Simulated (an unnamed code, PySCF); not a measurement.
Noncovalent pair: HCl (SMILES Cl) (first 2 atoms) with H2S (SMILES S); geometry from B3LYP-D3(BJ)/def2-TZVP, rigid monomers moved along the line of their centres of mass till H2···S3 is 2.75 Å.
(charge 0, multiplicity 1):
```xyz
5

Cl     0.55359     0.18616    -0.62661
H      0.47257     0.34889     0.66054
S      0.25258     0.44740     3.39570
H     -0.87858    -0.27690     3.37287
H      1.02260    -0.64402     3.53905
```

Quantity: the interaction energy.

Interaction energies are E(AB) − E(A) − E(B) at the monomers' geometry in the complex; basis-set methods are counterpoise corrected.

Cores are frozen in the correlated methods. CBS(a, b) extrapolates the correlation energy as X⁻³ and adds the Hartree–Fock energy of set b.

Codes used: unnamed code (Gaussian orbitals); PySCF for the dispersion terms. Values without a source in brackets are computed.

Costs are ratios of core time to PBE/def2-TZVPPD (roughly 4 s), for whole runs (searches for the state included, and forces where a run took them) on one shared machine, so rough; each difference counts from -13.1 kJ/mol (MP2/CBS(aug-cc-pV(T+d)Z, aug-cc-pV(Q+d)Z) + ΔCCSD(T)/aug-cc-pV(T+d)Z, a level with limits of its own).

| level | basis functions | cost |
|---|---|---|
| PBE/def2-TZVPPD | 153 | ×1 |
| PBE-D3(BJ)/def2-TZVPPD | 153 | ×1 |
| B3LYP/def2-TZVPPD | 153 | ×1 |
| B3LYP-D3(BJ)/def2-TZVPPD | 153 | ×1 |
| PBE0/def2-TZVPPD | 153 | ×2 |
| PBE0-D3(BJ)/def2-TZVPPD | 153 | ×2 |
| r2SCAN/def2-TZVPPD | 153 | ×2 |
| r2SCAN-D3(BJ)/def2-TZVPPD | 153 | ×2 |
| MP2/aug-cc-pV(Q+d)Z | 316 | ×2 |
| CCSD(T)/aug-cc-pV(D+d)Z | 91 | ×3 |
| wB97X-V/def2-TZVPPD | 153 | ×3 |
| CCSD(T)/aug-cc-pV(T+d)Z | 179 | ×20 |

Q: What does the step from CCSD(T)/aug-cc-pV(D+d)Z to CCSD(T)/aug-cc-pV(T+d)Z cost and buy?

A: 91 to 179 functions, cost ×7 (rough); the difference goes from 1.7 to 0.7 kJ/mol.

Each difference (kJ/mol): PBE/def2-TZVPPD -1.0; PBE-D3(BJ)/def2-TZVPPD -3.7; B3LYP/def2-TZVPPD 2.4; B3LYP-D3(BJ)/def2-TZVPPD -2.0; PBE0/def2-TZVPPD 0.1; PBE0-D3(BJ)/def2-TZVPPD -2.5; r2SCAN/def2-TZVPPD -0.5; r2SCAN-D3(BJ)/def2-TZVPPD -1.5; MP2/aug-cc-pV(Q+d)Z -0.9; CCSD(T)/aug-cc-pV(D+d)Z 1.7; wB97X-V/def2-TZVPPD -0.1; CCSD(T)/aug-cc-pV(T+d)Z 0.7.

The unnamed code is an electronic-structure program.
